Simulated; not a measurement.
Results of r²SCANh (plane waves, PAW) for BiOI (P4/nmm, No. 129).

Numerical settings: plane-wave cutoff 520 eV, 6×6×4 k mesh (along the axes of the cell as run), Fermi–Dirac smearing 0.01 eV, scalar-relativistic PAW data made under PBE.

Cell (measured lattice):

BiIO is taken in the tetragonal space group P4/nmm, origin choice 1 (No. 129), Pearson symbol tP6. Lattice parameters: a = b = 3.994 Å, c = 9.155 Å, α = β = γ = 90.00°. Bi on 2c has 4 O at 2.342 Å and 4 I at 3.369 Å. O on 2a has 4 Bi at 2.342 Å (tetrahedral). I on 2c is surrounded by 4 Bi at 3.369 Å. (Neighbours: up to the widest gap in distance over summed covalent radii, below 1.35, at either atom; cation-cation and far metal-metal contacts left out.)

What does this level give for the band gap, smallest direct gap on the k points sampled and Γ–Γ gap?


- band gap = 2.45 eV
- smallest direct gap on the k points sampled = 2.71 eV
- Γ–Γ gap = 3.06 eV

Note: cell and atoms aren't relaxed at this level (largest force component 0.24 eV/Å).

Spin–orbit coupling is not included; with these elements it can move the gap by several tenths of an eV or more.

Computed values are for the static lattice.

It cost roughly 20 core-minutes of CPU time.
